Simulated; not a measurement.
## Relaxing K3Li

Theory: DFT PBE, scalar-relativistic, plane waves, PAW. Cutoff 420 eV, Γ-centred k mesh, Gaussian smearing, no spin polarisation in the final step.

The start puts K3Li on the sites of a reported TmCd3 cell (Cmcm, No. 63), with Li in place of Tm, K in place of Cd, at a guessed volume.

```xyz
8
Lattice="4.5436 -6.7914 0.0000 4.5436 6.7914 0.0000 0.0000 0.0000 6.1344" Properties=species:S:1:pos:R:3 pbc="T T T"
K     4.5436    4.4130    1.5336
K     4.5436   -4.4130    4.6008
K     1.9347    1.2904    1.5336
K     7.1525   -1.2904    4.6008
K     1.9347   -1.2904    4.6008
K     7.1525    1.2904    1.5336
Li    4.5436   -1.7943    1.5336
Li    4.5436    1.7943    4.6008
```

Steps on the 2×2×4 mesh (8 atoms). 11 of 11 steps are shown, and the free energy counts from the last. Trial steps that were taken back and renewals of the plane-wave basis can be among the rows.

```tsv
step	ΔF (meV/atom)	V (Å³/atom)	P (GPa)	largest force component (eV/Å)
1	116.5	47.32	1.63	0.481
2	68.4	50.03	1.03	0.268
3	29.8	55.67	0.30	0.083
4	19.6	58.69	0.05	0.040
5	16.8	60.01	-0.03	0.041
6	14.0	60.72	-0.08	0.046
7	10.3	60.52	-0.07	0.017
8	7.6	59.60	0.01	0.018
9	6.3	59.18	0.03	0.056
10	3.6	59.52	0.02	0.009
11	0.0	59.52	0.12	0.009
```

Steps on the 4×4×8 mesh (8 atoms). 9 of 13 steps are shown, and the free energy counts from the last.

| step | ΔF (meV/atom) | V (Å³/atom) | P (GPa) | largest force component (eV/Å) |
| --- | --- | --- | --- | --- |
| 1 | 8.7 | 59.52 | 0.13 | 0.020 |
| 2 | 7.3 | 59.84 | 0.10 | 0.015 |
| 3 | 3.7 | 61.36 | -0.02 | 0.011 |
| 4 | 3.1 | 60.83 | -0.01 | 0.013 |
| 5 | 1.5 | 59.53 | 0.04 | 0.014 |
| 6 | 1.2 | 58.82 | 0.05 | 0.016 |
| 8 | 0.7 | 59.47 | 0.01 | 0.009 |
| 9 | 0.5 | 59.60 | -0.01 | 0.010 |
| 13 | 0.0 | 59.21 | 0.01 | 0.003 |

A final relaxation ran on a 6×6×6 mesh. The relaxed crystal, Cmcm (No. 63):

```cif
data_structure
_symmetry_space_group_name_H-M 'Cmcm'
_symmetry_Int_Tables_number 63
_cell_length_a 10.8401
_cell_length_b 13.6546
_cell_length_c 6.4002
_cell_angle_alpha 90.000
_cell_angle_beta 90.000
_cell_angle_gamma 90.000
_cell_volume 947.34
loop_
_atom_site_label
_atom_site_type_symbol
_atom_site_symmetry_multiplicity
_atom_site_Wyckoff_symbol
_atom_site_fract_x
_atom_site_fract_y
_atom_site_fract_z
_atom_site_occupancy
K1 K 4 c 0.50000 0.37796 0.25000 1
K2 K 8 g 0.29218 0.11504 0.25000 1
Li1 Li 4 c 0.50000 0.82531 0.25000 1
```

```json
{"Volume per atom": "59.21 Å³", "Density": "0.87 g/cm³", "Energy over the elements": "0.10 eV/atom", "Gap on the 6×6×6 mesh": "0 eV (a metal)"}
```

Formation energies are uncorrected and refer to the elements' standard structures at the same level.

The final run used a 6×6×6 mesh on its 8-atom cell and 0.10 eV smearing. The k mesh leaves about 4 meV/atom of noise in metals.

Symmetry constrained the relaxation, so the result can be a saddle point.

Cost: 4 runs of about 9.3 core-minutes in all, on Arm Neoverse V2 (shared hosts).